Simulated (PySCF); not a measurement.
PySCF input:

```python
from pyscf import gto, scf, dft

mol = gto.M(
    atom='''
    P    -0.07023712    0.00692197    0.01777448
    H     0.04480899    1.54454469    0.08074098
    H     1.29167634   -0.12729666   -0.32687660
    H    -0.28292848   -1.52107766   -0.02048154
    ''',
    basis='def2-tzvpd',
    charge=0,
    spin=2,
    verbose=4,
)

mf = dft.UKS(mol, xc='bp86').density_fit(auxbasis='def2-universal-jkfit')
mf.grids.level = 3
mf.conv_tol = 1e-9
mf.max_cycle = 100
mf.max_memory = 1500
mf.kernel()
if not mf.converged:
    mf = mf.newton()
    mf.kernel(mf.make_rdm1())
for _ in range(2):
    mo, _, stable, _ = mf.stability(return_status=True)
    if stable:
        break
    mf.kernel(mf.make_rdm1(mo, mf.mo_occ))
mf.analyze()
```

### Question
Which total energy does the run end on?

### Answer
-343.07072 Eh (BP86/def2-TZVPD).
